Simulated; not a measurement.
Program: an electronic-structure code.

Input file:

```yaml
crystal:
  periodic: [false, false, false]
  atoms:
    - { symbol: "N", position_ang: [-1.575365, 0.459165, 0.442259] }
    - { symbol: C, position_ang: [-0.038148, 0.004053, 0.315461] }
    - { symbol: O, position_ang: [0.856073, 0.140051, 1.493767] }
    - { symbol: C, position_ang: [0.661507, 0.162597, -1.007849] }
    - { symbol: C, position_ang: [0.45546, -1.279471, -0.431104] }
    - { symbol: H, position_ang: [-2.031884, 0.76657, -0.497889] }
    - { symbol: H, position_ang: [-2.019152, -0.499802, 0.756744] }
    - { symbol: H, position_ang: [0.913742, 1.126842, 1.283957] }
    - { symbol: H, position_ang: [1.725269, 0.455832, -0.901543] }
    - { symbol: H, position_ang: [0.084369, 0.576225, -1.893224] }
    - { symbol: H, position_ang: [-0.163801, -2.045117, -0.872074] }
    - { symbol: H, position_ang: [1.315469, -1.706455, 0.043556] }
magnetization:
  spin_polarized: true
basis:
  gaussian: { orbitals: STO-3G }
hamiltonian:
  xc: b3lyp
md:
  timestep: 10.0
  n_steps: 25
  ensemble: nvt_langevin
  temperature: 300.0
  initial_velocities: maxwell_boltzmann
  seed: 495486
  friction: 0.02
```

Run as:

```bash
$ dft run input.yaml --threads 1 --pin off --max-ram 2048MiB --backend cpu --events-out ev --progress --plain --runs-dir out
```

Task: Is this a sound run?

Result: The time step is many times too long. The program accepted the input, but its numbers aren't properties of this system. The calculation hadn't finished when its time ran out.

```
md step     0: t =     0.00 fs  T =   275.0 K  F+E_penalty+E_count = -6672.29774840 eV  E_kin = 0.426558 eV  (24 SCF iters)
md step     1: t =    10.00 fs  T = 10017585.0 K  F+E_penalty+E_count = -6570.99922816 eV  E_kin = 15538.476330 eV  (125 SCF iters)
Error: SIGTERM received: run cancelled behind 179 evaluations of the mean field
```

Run time: the B3LYP/STO-3G dynamics run behind this (12 atoms in its input) was stopped at its time limit after 90 s of wall time on one thread of Arm Neoverse N1, with a peak memory of 0.14 GiB. The host was shared, so the time is rough. The program was a development build.
